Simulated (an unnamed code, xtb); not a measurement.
**Redistribution: C3H3F3 + C3H6F2 → C3H4F2 + C3H5F3**

Species: C3H3F3 `F/C=C(/F)CF`, singlet; C3H6F2 `CC(F)CF`, singlet; C3H4F2 `C=C(F)CF`, singlet; C3H5F3 `CC(F)C(F)F`, singlet. The partners trade F for H; both sit on C, so the bond types are kept.

Shapes, held fixed at every level: PBE0-D4/def2-TZVP. Flexible molecules stand in one conformer, not always the lowest. Programs: unnamed code, xtb 6.7.1. Electronic energies: no zero-point or thermal term.

| level | kind | ΔE (kJ/mol) | less CCSD(T)/CBS estimate | core time (sum over the molecules) |
| --- | --- | --- | --- | --- |
| GFN1-xTB | semi-empirical | -38.0 | +20.1 | – |
| r2SCAN-D4/def2-TZVPP | meta-GGA | -58.5 | -0.4 | 47 s |
| B3LYP-D4/def2-TZVPP | global hybrid | -52.4 | +5.7 | 42 s |
| PBE0-D4/def2-TZVPP | global hybrid | -54.2 | +3.9 | 27 s |
| wB97M-V/def2-TZVPP | range-separated hybrid | -58.3 | -0.2 | 1.7 min |
| wB97X-V/def2-TZVPP | range-separated hybrid | -57.5 | +0.6 | 70 s |
| CCSD/def2-TZVPP | coupled cluster or CI | -59.7 | -1.6 | – |
| CCSD(T)/CBS estimate | coupled cluster or CI | -58.1 | 0.0 | 33 min |

The highest level, CCSD(T)/CBS estimate, gives ΔE = -58.1 kJ/mol; the levels span -59.7 to -38.0. The column of differences is taken from that level and isn't an error. No measured value is set beside it here. The CBS estimate extrapolates MP2 from def2-TZVPP and def2-QZVPP and adds CCSD(T) − MP2 in the triple-zeta set, cores frozen. Core time is wall time times threads, on shared x86 and Arm servers, and rough.

Timing: 36 of the runs behind this, on 1 to 4 threads of various Arm Neoverse and Intel Xeon processors (where recorded). Of these: PBE0-D4/def2-TZVP vibrational analysis in the unnamed code (3 runs, 9 to 11 atoms), 93 s to 3.2 min each on 2 to 4 threads. The times give a sense of scale. Some hosts were shared with other jobs. The unnamed code was a development build.
